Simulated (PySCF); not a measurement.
# Highest orbital energy against ionisation energy along group 16

Calculated with PySCF 2.14, no spin-orbit coupling. Each cell gives −ε(HOMO) / ΔSCF in eV; NIST values include spin-orbit coupling, (s) semi-empirical, (t) theoretical.

| species | UHF | LDA | PBE | PBE0 | r2SCAN | NIST (lowest levels) |
| --- | --- | --- | --- | --- | --- | --- |
| O (aug-cc-pCVTZ-DK with one added diffuse shell each of s, p, d, f type, spin-free X2C) | 14.190 / 12.020 | 7.447 / 13.999 | 7.592 / 14.058 | 9.477 / 13.844 | 7.919 / 13.713 | 13.618 |
| S (aug-cc-pCVTZ-DK with one added diffuse shell each of s, p, d, f type, spin-free X2C) | 10.312 / 9.222 | 6.161 / 10.555 | 6.148 / 10.420 | 7.409 / 10.393 | 6.406 / 10.363 | 10.360 |
| Te (aug-cc-pwCVTZ-DK3 with one added diffuse shell each of s, p, d, f type, spin-free X2C) | 8.505 / 7.735 | 5.417 / 9.017 | 5.282 / 8.743 | 6.299 / 8.740 | 5.513 / 8.748 | 9.010 |
| Po (aug-cc-pwCVTZ-DK3 with one added diffuse shell each of s, d, f type, spin-free X2C) | 7.990 / 7.280 | 5.179 / 8.633 | 5.005 / 8.327 | 5.959 / 8.306 | 5.200 / 8.269 | 8.418 |

Q: How far is −ε(HOMO) from ΔSCF on average for each method, and why?

A: UHF 1.19 eV; LDA -4.50 eV; PBE -4.38 eV; PBE0 -3.03 eV; r2SCAN -4.01 eV. Hartree-Fock orbital energies lack relaxation and so exceed the ΔSCF value; semilocal functionals have convex E(N) from self-interaction, so their HOMO lies far too high; exact exchange moves hybrids part of the way back.
